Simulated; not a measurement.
A nudged elastic band was laid between two geometries of CH4O + H4Si (11 atoms, charge 0, multiplicity 1).

All numbers below come from RKS PBE0-D4/6-31G* in the program.

```yaml
movable_images: 9
climbing_image: yes
spring: 5.0 eV/Å²
optimiser: quadratic models (default)
start_path: through a guess of the saddle point
force_threshold: 0.05 eV/Å
iteration_limit: 60
end_points: relaxed
```

First end point:

```xyz
11
Properties=species:S:1:pos:R:3
Si 0.447 0.069 -0.116
H 0.399 -0.239 1.341
H 1.875 -0.043 -0.540
H -0.010 1.454 -0.391
H -0.331 -0.935 -0.891
O -2.363 0.207 0.795
C -3.140 -0.845 0.264
H -2.610 -1.809 0.277
H -4.099 -0.960 0.790
H -3.349 -0.587 -0.777
H -2.188 0.008 1.724
```

Last end point:

```xyz
11
Properties=species:S:1:pos:R:3
Si -0.155 -0.173 -0.805
H -1.602 0.298 3.439
H 1.181 -0.108 -0.164
H -0.507 1.152 -1.400
H -0.147 -1.183 -1.907
O -1.228 -0.599 0.388
C -2.599 -0.757 0.092
H -2.766 -1.578 -0.618
H -3.121 -0.992 1.024
H -3.034 0.163 -0.326
H -1.389 0.099 2.753
```

(1) What changes between the two ends?

(2) Give the energies along the band, and the barrier.

(3) What is the geometry of the highest image?

Results:

(1) Bonds broken: Si1–H2, O6–H11. Bonds formed: Si1–O6, H2–H11. CH4O + H4Si becomes CH6OSi + H2.

(2) It converged. The highest image is number 4 of 0 to 10, 37.1 kcal/mol above the first end and 49.1 kcal/mol above the last; the last end lies 11.9 kcal/mol below the first. Neighbouring images differ by up to 1.8 eV, so the band resolves the path poorly. A vibrational analysis at the climbing image gives one clearly imaginary mode, 1348i cm⁻¹: a first-order saddle point. The orbitals stay closed-shell, which can raise the energy where a bond breaks towards radicals; this wasn't checked here.

```csv
image,path coordinate (Å),energy (kcal/mol),Si1–H2 (Å),O6–H11 (Å),Si1–O6 (Å)
0,0.00,0.0,1.49,0.97,2.96
1,1.07,0.0,1.49,0.97,2.93
2,2.14,1.1,1.49,0.96,2.72
3,3.21,13.4,1.51,0.97,2.35
4,4.28,37.1,1.80,1.14,1.86
5,5.27,-4.1,2.53,1.90,1.68
6,6.25,-11.5,3.45,2.48,1.66
7,7.24,-11.8,4.02,2.54,1.66
8,8.23,-11.9,4.28,2.48,1.66
9,9.21,-12.0,4.50,2.44,1.66
10,10.20,-11.9,4.51,2.47,1.66
```

(3) 
```xyz
11
Properties=species:S:1:pos:R:3
Si -0.150 -0.004 -0.096
H 0.011 -0.716 1.548
H 0.967 0.923 0.231
H -0.812 0.678 -1.269
H 0.282 -1.312 -0.661
O -1.789 0.002 0.787
C -2.967 -0.574 0.213
H -2.856 -1.658 0.105
H -3.812 -0.346 0.866
H -3.123 -0.120 -0.767
H -1.117 -0.553 1.520
```

Time of the run: 15 min on 1 thread of Arm Neoverse N1, with other jobs on the host, peak memory 0.13 GiB.
